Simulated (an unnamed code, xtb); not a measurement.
# C2H2S2: 5 structures ranked

5 gas-phase structures of C2H2S2, found in a search over its isomers (lower ones may exist). Each was relaxed with GFN2-xTB; where two conformers were screened, the lower at r2SCAN-D4/def2-SVP is listed:

A. `S=C1CS1`, a singlet
B. `S=C=CS`, a singlet
C. `C#CSS`, a singlet
D. `C1=CSS1`, a singlet
E. `C=C1SS1`, a singlet

Make a reasoned guess at their ranking by r2SCAN-D4/def2-SVP single-point energy.

Calculated order at r2SCAN-D4/def2-SVP: A (0.000), D (0.184), B (0.363), E (0.494), C (1.237) eV. CCSD(T)/def2-TZVP after further relaxation puts D lowest instead.

Energies above the lowest of each column, in eV; the last columns are at B3LYP-D3(BJ)/def2-SVP geometries and were run for some of them only (a dash: not run or not comparable):

```tsv
structure	GFN2-xTB	HF/STO-3G	r2SCAN-D4/def2-SVP	B3LYP-D3(BJ)/def2-SVP	CCSD(T)/def2-TZVP
A	0.409	0.721	0.000	0.000	0.143
D	0.000	0.000	0.184	0.063	0.000
B	0.844	1.196	0.363	0.213	–
E	0.206	0.730	0.494	0.337	–
C	0.996	1.280	1.237	–	–
```

CCSD(T)/def2-TZVP puts D lowest of those it was run on; r2SCAN-D4/def2-SVP picks A, B3LYP-D3(BJ)/def2-SVP picks A. CCSD(T)/def2-TZVP orders those it was run on as D (0.000), A (0.143) eV. Some further structures that were screened fall inside this span and aren't listed. Flexible structures stand in one conformer each, not always the lowest. Frequencies (B3LYP-D3(BJ)/def2-SVP) were run for A, D alone.

Over these structures GFN2-xTB departs from r2SCAN-D4/def2-SVP by 0.328 eV on average once a common shift is removed. The r2SCAN-D4/def2-SVP energy: about 0.72 s on a shared host (unnamed code).

Hardware for the timed runs behind this: one thread of AMD EPYC 9R45 (Zen 5). The machines were shared with other jobs. The unnamed code was a development build.
